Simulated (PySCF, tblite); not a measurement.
# GeH₂F₂: Lewis adducts

Wanted: Lewis adducts for GeH₂F₂ (`[F][GeH2][F]`).

Computed with tblite 0.8.0 and PySCF 2.14.0 and routines of our own; the level stands in each step. Atoms count from 0.

## 1. The starting structure

5 atoms, charge 0, multiplicity 1; geometry from: start built from the parent or by distance geometry.

## 2. Geometry optimisation with GFN2-xTB

What the job is given:

```
{"job": {"kind": "relax", "xc": "GFN2-xTB", "basis": "xTB"}, "charge": 0, "multiplicity": 1}
F     -1.320800     1.084600    -0.031300
Ge    -0.009700    -0.020200    -0.039400
F      1.542700     0.817800    -0.081200
H     -0.055000    -0.824600     1.289500
H     -0.139900    -1.051900    -1.171900
```

Launch:

```console
> OMP_NUM_THREADS=1 python redox_run.py task.json out
```

One launch serves the whole session: the jobs run in the order shown.

What it wrote:

```text
step      E/eV     max force
  0    -339.80631    1.486
  1    -339.85155    1.007
  2    -339.92356    0.723
  3    -339.94324    0.640
  4    -340.00066    0.418
  5    -340.00571    0.264
  6    -340.01219    0.131
  7    -340.01290    0.100
  8    -340.01341    0.039
  9    -340.01348    0.029
 10    -340.01354    0.028
 11    -340.01363    0.045
 12    -340.01378    0.056
 13    -340.01390    0.043
 14    -340.01396    0.018
 15    -340.01396    0.007
```

The steps of the relaxation:

```csv
step,energy from step 0 (eV),largest force (eV/Å)
0,0.0000,1.4856
1,-0.0452,1.0068
2,-0.1173,0.7230
3,-0.1369,0.6399
4,-0.1943,0.4181
5,-0.1994,0.2642
6,-0.2059,0.1308
7,-0.2066,0.1003
8,-0.2071,0.0386
9,-0.2072,0.0293
10,-0.2072,0.0278
11,-0.2073,0.0447
12,-0.2075,0.0557
13,-0.2076,0.0428
14,-0.2077,0.0180
15,-0.2077,0.0075
```

Distances of close pairs at the start and the end, largest changes first:

```csv
bond,before (Å),after (Å),change (Å)
Ge1–H3,1.554,1.490,-0.064
Ge1–H4,1.538,1.490,-0.047
Ge1–F2,1.765,1.720,-0.044
F0–Ge1,1.715,1.721,+0.006
```

The next job starts from the end point, and lists it.

## 3. Harmonic vibrations with GFN2-xTB

What the job is given:

```
{"job": {"kind": "ir", "xc": "GFN2-xTB", "basis": "xTB"}, "charge": 0, "multiplicity": 1}
F     -1.235479     1.051261    -0.050318
Ge    -0.013168    -0.158427     0.006108
F      1.424430     0.780027    -0.105759
H     -0.041604    -0.736165     1.379514
H     -0.116935    -0.930991    -1.263915
```

What it wrote:

```text
mode    cm-1     km/mol
  1     184.0     19.57
  2     489.0    123.44
  3     499.8    132.32
  4     508.4    161.88
  5     519.8      0.07
  6     636.4     78.70
  7     698.5     68.39
  8    2003.2     47.57
  9    2047.1    468.07
ZPE 45.376  H(298)-E 59.823  G(298)-E -25.360 kJ/mol  S 285.71 J/(mol K)
```

Which atoms move in the most intense modes:

```csv
cm⁻¹,km/mol,atoms
184,19.6,"F2 42 %, F0 42 %, Ge1 15 %"
489,123.4,"H4 42 %, H3 42 %"
500,132.3,"F0 41 %, F2 38 %, Ge1 19 %"
508,161.9,"F2 39 %, F0 36 %, Ge1 25 %"
636,78.7,"H4 48 %, H3 47 %"
698,68.4,"H4 49 %, H3 48 %"
2003,47.6,"H3 51 %, H4 49 %"
2047,468.1,"H4 50 %, H3 48 %"
```

## 4. Relaxing the molecule at B3LYP/6-31G*

What the job is given:

```
{"job": {"xc": "B3LYP", "basis": "6-31G*", "grid": 1, "kind": "geom"}, "charge": 0, "multiplicity": 1}
F     -1.235479     1.051261    -0.050318
Ge    -0.013168    -0.158427     0.006108
F      1.424430     0.780027    -0.105759
H     -0.041604    -0.736165     1.379514
H     -0.116935    -0.930991    -1.263915
```

What it wrote:

```text
step   0  E = -2277.69492588  max force = 0.016333
step   1  E = -2277.69735612  max force = 0.012860
step   2  E = -2277.69839129  max force = 0.007451
step   3  E = -2277.69845619  max force = 0.003651
step   4  E = -2277.69848187  max force = 0.000158
step   5  E = -2277.69848657  max force = 0.000290
optimisation converged
```

It took 20 s on 1 thread of AMD EPYC, shared host.

Relaxation path:

```csv
step,energy from step 0 (eV),largest force component (eV/Å)
0,0.0000,0.8399
1,-0.0661,0.6613
2,-0.0943,0.3831
3,-0.0961,0.1877
4,-0.0968,0.0081
5,-0.0969,0.0149
```

Distances of close pairs at the start and the end, largest changes first:

```csv
bond,before (Å),after (Å),change (Å)
Ge1–H4,1.490,1.543,+0.052
Ge1–H3,1.490,1.542,+0.052
F0–Ge1,1.721,1.737,+0.016
Ge1–F2,1.720,1.736,+0.016
```

The next job starts from the end point, and lists it.

```csv
at the end point,value
point group (found at 0.08 Å tolerance),C2v
"rotational constants (GHz, main isotopes)","14.879, 6.651, 4.911"
dipole moment (D),2.48
```

## 5. Harmonic vibrations (GeH₂F₂): B3LYP/6-31G*

What the job is given:

```
{"job": {"xc": "B3LYP", "basis": "6-31G*", "grid": 2, "kind": "hessian"}, "charge": 0, "multiplicity": 1}
F     -1.271345     1.092478    -0.057923
Ge    -0.008146    -0.098097    -0.002303
F      1.475353     0.802251    -0.059211
H     -0.080011    -0.815733     1.361180
H     -0.100444    -0.959963    -1.278389
```

What it wrote:

```text
coarse grid: 22960 points
cycle   1  E = -2277.5448921311  dE = -4.537e-01  |g| = 9.784e-01  |ddm| = 2.044e+00
cycle   2  E = -2277.1360591283  dE =  4.088e-01  |g| = 1.874e+00  |ddm| = 2.016e+00
cycle   3  E = -2277.6974804534  dE = -5.614e-01  |g| = 9.063e-02  |ddm| = 1.387e+00
cycle   4  E = -2277.6982429056  dE = -7.625e-04  |g| = 4.927e-02  |ddm| = 7.942e-02
cycle   5  E = -2277.6984838628  dE = -2.410e-04  |g| = 3.140e-03  |ddm| = 1.997e-02
cycle   6  E = -2277.6984864912  dE = -2.628e-06  |g| = 5.610e-04  |ddm| = 3.717e-03
final grid: 46992 points
cycle   7  E = -2277.6984713602  dE =  4.380e-09  |g| = 7.308e-04  |ddm| = 1.205e-03
cycle   8  E = -2277.6984712018  dE =  1.584e-07  |g| = 1.245e-03  |ddm| = 1.344e-03
cycle   9  E = -2277.6984714509  dE = -2.491e-07  |g| = 5.951e-05  |ddm| = 8.124e-04
cycle  10  E = -2277.6984714517  dE = -7.799e-10  |g| = 1.981e-05  |ddm| = 7.571e-05
cycle  11  E = -2277.6984714517  dE = -5.139e-11  |g| = 2.828e-06  |ddm| = 9.550e-06
converged SCF energy = -2277.6984714517

mode    cm-1
  1     237.9
  2     592.7
  3     649.9
  4     717.4
  5     734.1
  6     823.0
  7     854.5
  8    2149.6
  9    2169.4
ZPE 53.404  H(298)-E 66.325  G(298)-E -16.424 kJ/mol  S 277.54 J/(mol K)
```

It took 46 s on 1 thread of AMD EPYC, shared host; peak memory 0.81 GiB.

Zero-point energy 53.40 kJ/mol (xTB gave 45.38).

## 6. Optimising the geometry with GFN2-xTB

This step treats H₂O, `O`.

What the job is given:

```
{"job": {"kind": "relax", "xc": "GFN2-xTB", "basis": "xTB"}, "charge": 0, "multiplicity": 1}
O      0.010300     0.380100    -0.005300
H     -0.805800    -0.186600    -0.023000
H      0.818500    -0.198500     0.003200
```

What it wrote:

```text
step      E/eV     max force
  0    -137.91774    1.505
  1    -137.96741    0.342
  2    -137.97109    0.276
  3    -137.97626    0.135
  4    -137.97654    0.017
  5    -137.97654    0.001
```

Along the way:

```csv
step,energy from step 0 (eV),largest force (eV/Å)
0,0.0000,1.5045
1,-0.0497,0.3418
2,-0.0533,0.2760
3,-0.0585,0.1350
4,-0.0588,0.0170
5,-0.0588,0.0014
```

Distances of close pairs at the start and the end, largest changes first:

```csv
bond,before (Å),after (Å),change (Å)
O0–H2,0.994,0.959,-0.035
O0–H1,0.994,0.959,-0.035
```

The next job starts from the end point, and lists it.

## 7. Infrared spectrum with GFN2-xTB

What the job is given:

```
{"job": {"kind": "ir", "xc": "GFN2-xTB", "basis": "xTB"}, "charge": 0, "multiplicity": 1}
O      0.010365     0.377659    -0.005300
H     -0.765734    -0.185763    -0.022359
H      0.778330    -0.196972     0.002552
```

What it wrote:

```text
mode    cm-1     km/mol
  1    1539.4    133.26
  2    3643.6      6.77
  3    3651.9     16.45
ZPE 52.844  H(298)-E 62.771  G(298)-E 6.537 kJ/mol  S 188.61 J/(mol K)
```

Which atoms move in the most intense modes:

```csv
cm⁻¹,km/mol,atoms
1539,133.3,"H2 46 %, H1 46 %"
3644,6.8,"H1 50 %, H2 47 %"
3652,16.4,"H2 48 %, H1 45 %"
```

## 8. Geometry optimisation at B3LYP/6-31G*

This step treats H2O, `O`.

What the job is given:

```
{"job": {"xc": "B3LYP", "basis": "6-31G*", "grid": 1, "kind": "geom"}, "charge": 0, "multiplicity": 1}
O      0.010365     0.377659    -0.005300
H     -0.765734    -0.185763    -0.022359
H      0.778330    -0.196972     0.002552
```

What it wrote:

```text
step   0  E = -76.40662805  max force = 0.016808
step   1  E = -76.40701517  max force = 0.002016
step   2  E = -76.40702425  max force = 0.000094
optimisation converged
```

It took 0.77 s on 1 thread of AMD EPYC, shared host.

The steps of the relaxation:

```csv
step,energy from step 0 (eV),largest force component (eV/Å)
0,0.0000,0.8643
1,-0.0105,0.1037
2,-0.0108,0.0048
```

Close pairs (by a distance rule), those that changed most:

```csv
bond,before (Å),after (Å),change (Å)
O0–H2,0.959,0.969,+0.010
O0–H1,0.959,0.969,+0.009
```

The next job starts from the end point, and lists it.

```csv
at the end point,value
point group (found at 0.08 Å tolerance),C2v
"rotational constants (GHz, main isotopes)","792.1, 430.8, 279.1"
dipole moment (D),2.09
```

## 9. Harmonic vibrations (H2O): B3LYP/6-31G*

What the job is given:

```
{"job": {"xc": "B3LYP", "basis": "6-31G*", "grid": 2, "kind": "hessian"}, "charge": 0, "multiplicity": 1}
O      0.010293     0.396214    -0.004779
H     -0.756566    -0.195382    -0.022391
H      0.768894    -0.206151     0.002245
```

What it wrote:

```text
coarse grid: 2328 points
cycle   1  E = -76.3260400820  dE =  1.708e-02  |g| = 7.010e-01  |ddm| = 1.218e+00
cycle   2  E = -76.2349126752  dE =  9.113e-02  |g| = 9.911e-01  |ddm| = 1.137e+00
cycle   3  E = -76.4182491033  dE = -1.833e-01  |g| = 2.317e-02  |ddm| = 7.083e-01
cycle   4  E = -76.4183520972  dE = -1.030e-04  |g| = 3.441e-03  |ddm| = 1.551e-02
cycle   5  E = -76.4183543634  dE = -2.266e-06  |g| = 3.099e-04  |ddm| = 1.993e-03
final grid: 21952 points
cycle   6  E = -76.4070384522  dE = -5.082e-06  |g| = 2.120e-03  |ddm| = 4.390e-03
cycle   7  E = -76.4070376805  dE =  7.717e-07  |g| = 3.014e-03  |ddm| = 3.302e-03
cycle   8  E = -76.4070393043  dE = -1.624e-06  |g| = 4.901e-05  |ddm| = 1.842e-03
cycle   9  E = -76.4070393048  dE = -4.860e-10  |g| = 1.263e-05  |ddm| = 4.035e-05
cycle  10  E = -76.4070393048  dE = -3.278e-11  |g| = 6.342e-07  |ddm| = 8.091e-06
converged SCF energy = -76.4070393048

mode    cm-1
  1    1710.6
  2    3720.1
  3    3844.2
ZPE 55.476  H(298)-E 65.398  G(298)-E 9.061 kJ/mol  S 188.95 J/(mol K)
```

It took 2.2 s on 1 thread of AMD EPYC, shared host.

Zero-point energy 55.48 kJ/mol (xTB gave 52.84).

## 10. Relaxing the molecule at B3LYP/6-31G*

This step treats CH₃−, `[CH3-]`.

What the job is given:

```
{"job": {"xc": "B3LYP", "basis": "6-31G*", "grid": 1, "kind": "geom"}, "charge": -1, "multiplicity": 1}
C      0.011892     0.008874     0.369951
H      1.020904    -0.134785    -0.154118
H     -0.622212    -0.813711    -0.114189
H     -0.390116     0.949167    -0.147352
```

What it wrote:

```text
step   0  E = -39.78867847  max force = 0.008624
step   1  E = -39.78919896  max force = 0.002529
step   2  E = -39.78922167  max force = 0.001254
step   3  E = -39.78922568  max force = 0.000077
optimisation converged
```

It took 1.5 s on 1 thread of AMD EPYC, shared host.

Along the way:

```csv
step,energy from step 0 (eV),largest force component (eV/Å)
0,0.0000,0.4435
1,-0.0142,0.1300
2,-0.0148,0.0645
3,-0.0149,0.0040
```

Close pairs (by a distance rule), those that changed most:

```csv
bond,before (Å),after (Å),change (Å)
C0–H3,1.146,1.132,-0.014
C0–H1,1.146,1.132,-0.014
C0–H2,1.146,1.132,-0.014
```

The next job starts from the end point, and lists it.

```csv
at the end point,value
point group (found at 0.08 Å tolerance),C3v
"rotational constants (GHz, main isotopes)","231.1, 231.1, 166.3"
```

## 11. Harmonic vibrations (CH3−): B3LYP/6-31G*

What the job is given:

```
{"job": {"xc": "B3LYP", "basis": "6-31G*", "grid": 2, "kind": "hessian"}, "charge": -1, "multiplicity": 1}
C      0.012145     0.009235     0.382774
H      0.886030     0.473733    -0.166845
H     -0.028492    -1.001768    -0.124857
H     -0.849295     0.528398    -0.136688
```

What it wrote:

```text
coarse grid: 2952 points
cycle   1  E = -39.6884636690  dE = -7.164e-02  |g| = 6.058e-01  |ddm| = 1.496e+00
cycle   2  E = -39.6362104021  dE =  5.225e-02  |g| = 7.174e-01  |ddm| = 1.873e+00
cycle   3  E = -39.7974390915  dE = -1.612e-01  |g| = 1.344e-02  |ddm| = 1.147e+00
cycle   4  E = -39.7974989727  dE = -5.988e-05  |g| = 2.294e-03  |ddm| = 3.013e-02
cycle   5  E = -39.7975003393  dE = -1.367e-06  |g| = 4.089e-04  |ddm| = 4.002e-03
final grid: 27328 points
cycle   6  E = -39.7892315510  dE = -1.657e-06  |g| = 1.508e-03  |ddm| = 4.034e-03
cycle   7  E = -39.7892311286  dE =  4.224e-07  |g| = 1.985e-03  |ddm| = 4.777e-03
cycle   8  E = -39.7892322289  dE = -1.100e-06  |g| = 3.428e-05  |ddm| = 2.247e-03
cycle   9  E = -39.7892322294  dE = -4.991e-10  |g| = 8.985e-06  |ddm| = 1.251e-04
cycle  10  E = -39.7892322295  dE = -3.853e-11  |g| = 7.003e-07  |ddm| = 4.744e-05
converged SCF energy = -39.7892322295

mode    cm-1
  1    1121.3
  2    1521.5
  3    1521.6
  4    2672.4
  5    2710.7
  6    2710.9
ZPE 73.321  H(298)-E 83.321  G(298)-E 25.631 kJ/mol  S 193.49 J/(mol K)
```

Wall time 4.4 s (1 thread of AMD EPYC, shared host).

Zero-point energy 73.32 kJ/mol (xTB gave 69.80).

## 12. Single point (GeH2F2): wB97X-D3(BJ)/ma-def2-TZVP

Geometry: B3LYP/6-31G*.

What the job is given:

```
{"job": {"kind": "sp", "xc": "wB97X", "basis": "ma-def2-TZVP", "d3": "d3bj", "grid": 2}, "charge": 0, "multiplicity": 1}
F     -1.271345     1.092478    -0.057923
Ge    -0.008146    -0.098097    -0.002303
F      1.475353     0.802251    -0.059211
H     -0.080011    -0.815733     1.361180
H     -0.100444    -0.959963    -1.278389
```

What it wrote:

```text
coarse grid: 22960 points
cycle   1  E = -2277.8751304888  dE = -6.205e-01  |g| = 1.023e+00  |ddm| = 1.638e+00
cycle   2  E = -2277.8219490854  dE =  5.318e-02  |g| = 1.307e+00  |ddm| = 1.037e+00
cycle   3  E = -2278.0192432750  dE = -1.973e-01  |g| = 5.743e-02  |ddm| = 5.101e-01
cycle   4  E = -2278.0195992809  dE = -3.560e-04  |g| = 3.271e-02  |ddm| = 4.326e-02
cycle   5  E = -2278.0197261905  dE = -1.269e-04  |g| = 4.978e-03  |ddm| = 1.689e-02
cycle   6  E = -2278.0197326593  dE = -6.469e-06  |g| = 9.066e-04  |ddm| = 6.062e-03
final grid: 46992 points
cycle   7  E = -2278.0197085398  dE = -5.310e-07  |g| = 7.666e-04  |ddm| = 1.774e-03
cycle   8  E = -2278.0197085486  dE = -8.829e-09  |g| = 8.803e-04  |ddm| = 6.732e-04
cycle   9  E = -2278.0197086457  dE = -9.713e-08  |g| = 5.345e-05  |ddm| = 3.403e-04
cycle  10  E = -2278.0197086483  dE = -2.515e-09  |g| = 2.506e-05  |ddm| = 1.337e-04
converged SCF energy = -2278.0197086483
```

Run time: 11 s. Hardware: 1 thread of AMD EPYC, shared host.

The fields below are evaluated on a grid from the run's orbitals.

Frontier orbitals at wB97X/ma-def2-TZVP, with the share of their density that lies nearest to each atom:

```csv
orbital,energy (eV),lies on
HOMO,-12.60,"H3, H4 about 32 % each; F0, F2 about 14 % each; Ge1 7 %"
LUMO,1.04,"H3, H4 about 26 % each; F0, F2 about 19 % each; Ge1 10 %"
```

ELF in a plane through or near 2 of the atoms.

Values, 10 rows by 14 columns:
```
0.00 0.00 0.00 0.00 0.00 0.00 0.00 0.00 0.00 0.00 0.00 0.00 0.00 0.00
0.00 0.00 0.00 0.00 0.00 0.00 0.00 0.00 0.00 0.00 0.00 0.00 0.00 0.00
0.00 0.00 0.00 0.00 0.00 0.00 0.00 0.00 0.00 0.00 0.00 0.00 0.00 0.00
0.00 0.00 0.01 0.09 0.18 0.09 0.02 0.02 0.05 0.19 0.18 0.04 0.00 0.00
0.00 0.00 0.12 0.58 0.85 0.80 0.31 0.12 0.65 0.85 0.79 0.34 0.03 0.00
0.00 0.00 0.16 0.70 0.73 0.77 0.45 0.13 0.75 0.39 0.84 0.42 0.04 0.00
0.00 0.00 0.04 0.28 0.53 0.38 0.09 0.06 0.16 0.44 0.41 0.13 0.01 0.00
0.00 0.00 0.00 0.00 0.01 0.01 0.01 0.02 0.01 0.01 0.00 0.00 0.00 0.00
0.00 0.00 0.00 0.00 0.00 0.00 0.00 0.00 0.00 0.00 0.00 0.00 0.00 0.00
0.00 0.00 0.00 0.00 0.00 0.00 0.00 0.00 0.00 0.00 0.00 0.00 0.00 0.00
```
The map spans 8.0 Å across and 7.9 Å up, centred on the molecule. Atoms in the plane (x, y in Å): F0 (1.4, 0.1), F2 (-1.4, 0.0).

On the surface of density 0.002 e/bohr³ the electrostatic potential runs from -1.07 V near F2 to 2.32 V near Ge1.

## 13. Relaxing the molecule with GFN2-xTB

This step treats GeH₃F₂−, `[F][GeH3-][F]`.

What the job is given:

```
{"job": {"kind": "relax", "xc": "GFN2-xTB", "basis": "xTB"}, "charge": -1, "multiplicity": 1}
F     -1.255100     1.086400    -0.063200
Ge    -0.018900    -0.089400    -0.025300
F      1.492800     0.794600    -0.056000
H     -0.082500    -0.801100     1.340600
H     -0.103700    -0.963800    -1.267100
H     -1.421200    -0.847500    -0.160700
```

What it wrote:

```text
step      E/eV     max force
  0    -357.54425    3.936
  1    -358.11198    2.835
  2    -359.15463    1.263
  3    -359.37153    0.981
  4    -359.43633    0.831
  5    -359.48022    0.742
  6    -359.52424    0.515
  7    -359.54026    0.563
  8    -359.55494    0.452
  9    -359.56167    0.261
 10    -359.56425    0.147
 11    -359.56527    0.100
 12    -359.56597    0.070
 13    -359.56664    0.067
 14    -359.56696    0.056
 15    -359.56713    0.036
 16    -359.56727    0.035
 17    -359.56750    0.050
 18    -359.56776    0.066
 19    -359.56800    0.058
 20    -359.56819    0.047
 21    -359.56836    0.052
 22    -359.56856    0.063
 23    -359.56880    0.076
 24    -359.56898    0.053
 25    -359.56905    0.017
 26    -359.56905    0.008
```

Relaxation path:

```csv
step,energy from step 0 (eV),largest force (eV/Å)
0,0.0000,3.9364
1,-0.5677,2.8348
2,-1.6104,1.2629
3,-1.8273,0.9813
4,-1.8921,0.8305
5,-1.9360,0.7425
6,-1.9800,0.5148
7,-1.9960,0.5625
8,-2.0107,0.4518
9,-2.0174,0.2614
10,-2.0200,0.1470
11,-2.0210,0.1001
12,-2.0217,0.0700
13,-2.0224,0.0666
14,-2.0227,0.0559
15,-2.0229,0.0358
16,-2.0230,0.0354
17,-2.0233,0.0496
18,-2.0235,0.0662
19,-2.0238,0.0577
20,-2.0239,0.0469
21,-2.0241,0.0524
22,-2.0243,0.0630
23,-2.0246,0.0764
24,-2.0247,0.0535
25,-2.0248,0.0172
26,-2.0248,0.0083
```

Close pairs (by a distance rule), those that changed most:

```csv
bond,before (Å),after (Å),change (Å)
Ge1–F2,1.751,1.964,+0.213
F0–Ge1,1.706,1.797,+0.090
Ge1–H5,1.600,1.624,+0.025
Ge1–H3,1.542,1.523,-0.018
Ge1–H4,1.521,1.523,+0.002
```

The end geometry stands in the next job.

## 14. Vibrational analysis with GFN2-xTB

What the job is given:

```
{"job": {"kind": "ir", "xc": "GFN2-xTB", "basis": "xTB"}, "charge": -1, "multiplicity": 1}
F     -1.120040     1.307793    -0.118177
Ge    -0.288884    -0.282708    -0.034933
F      1.375215     0.760583    -0.024099
H      0.155213    -0.745889     1.346322
H      0.225617    -0.839370    -1.355674
H     -1.735670    -1.021295    -0.045161
```

What it wrote:

```text
mode    cm-1     km/mol
  1     174.5      5.67
  2     274.8    182.26
  3     278.0      2.50
  4     370.3     99.40
  5     512.0    142.63
  6     583.1    296.00
  7     754.6    465.42
  8     910.0    548.82
  9    1033.2    276.40
 10    1298.6    672.04
 11    1661.7    191.97
 12    1781.5    907.22
ZPE 57.614  H(298)-E 73.881  G(298)-E -16.985 kJ/mol  S 304.76 J/(mol K)
```

The strongest bands and the atoms that carry them (share of the mass-weighted mode):

```csv
cm⁻¹,km/mol,atoms
275,182.3,"F2 59 %, Ge1 25 %, F0 14 %"
583,296.0,"H5 37 %, H3 25 %, H4 25 %"
755,465.4,"H5 54 %, H3 20 %, H4 19 %"
910,548.8,"H4 34 %, H3 33 %, H5 30 %"
1033,276.4,"H5 39 %, H3 31 %, H4 29 %"
1299,672.0,H5 91 %
1662,192.0,"H3 49 %, H4 48 %"
1782,907.2,"H4 49 %, H3 48 %"
```

## 15. Relaxing the molecule at B3LYP/6-31G*

This step treats GeH3F2−, `[F][GeH3-][F]`.

Settings changed since step 14:

```diff
@@ -1,2 +1,2 @@
-{"job": {"kind": "ir", "xc": "GFN2-xTB", "basis": "xTB"}, "charge": -1, "multiplicity": 1}
+{"job": {"xc": "B3LYP", "basis": "6-31G*", "grid": 1, "kind": "geom"}, "charge": -1, "multiplicity": 1}
 F     -1.120040     1.307793    -0.118177
```

What it wrote:

```text
step   0  E = -2278.29011132  max force = 0.035452
step   1  E = -2278.29638023  max force = 0.013286
step   2  E = -2278.29591152  max force = 0.009510
step   3  E = -2278.29696918  max force = 0.003957
step   4  E = -2278.29710132  max force = 0.002575
step   5  E = -2278.29717257  max force = 0.000439
step   6  E = -2278.29717909  max force = 0.000202
optimisation converged
```

Wall time 24 s (1 thread of AMD EPYC, shared host).

The steps of the relaxation: (the energy doesn't fall at every step)

```csv
step,energy from step 0 (eV),largest force component (eV/Å)
0,0.0000,1.8230
1,-0.1706,0.6832
2,-0.1578,0.4890
3,-0.1866,0.2035
4,-0.1902,0.1324
5,-0.1921,0.0226
6,-0.1923,0.0104
```

Distances of close pairs at the start and the end, largest changes first:

```csv
bond,before (Å),after (Å),change (Å)
Ge1–F2,1.964,1.849,-0.115
Ge1–H3,1.523,1.594,+0.071
Ge1–H4,1.523,1.593,+0.070
Ge1–H5,1.624,1.653,+0.029
F0–Ge1,1.797,1.809,+0.013
```

The next job starts from the end point, and lists it.

```csv
at the end point,value
point group (found at 0.08 Å tolerance),Cs
"rotational constants (GHz, main isotopes)","9.493, 7.816, 4.575"
```

(Continued in part 2 of 4.)
